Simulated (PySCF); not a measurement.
Constitutional and geometric isomers with formula C4H6. All species are isolated molecules in the gas phase. One relaxed conformer stands for each flexible species; it need not be the lowest. Strings in code marks are SMILES.

The numbers are results of PBE-D3(BJ)/def2-TZVP // B3LYP-D3(BJ)/def2-TZVP (PySCF), not measurements. All candidates: neutral, multiplicity 1. Excitations are Tamm–Dancoff values on a coarser integration grid. The basis has no diffuse functions, so Rydberg states are missing or too high.

The HOMO–LUMO gap comes out as 5.42 eV. The S1 excitation (TDA) is 6.32 eV. The T1 excitation (TDA) is 4.43 eV.

### Question
Which member has these values?
A) `C1=CCC1`
B) `C#CCC`
C) `C=C1CC1`
D) `CC1C=C1`

### Answer
C, `C=C1CC1`. The others give `C#CCC`: 6.49 eV, 6.55 eV, 5.48 eV; `CC1C=C1`: 5.13 eV, 5.87 eV, 4.20 eV; `C1=CCC1`: 5.48 eV, 6.98 eV, 4.43 eV
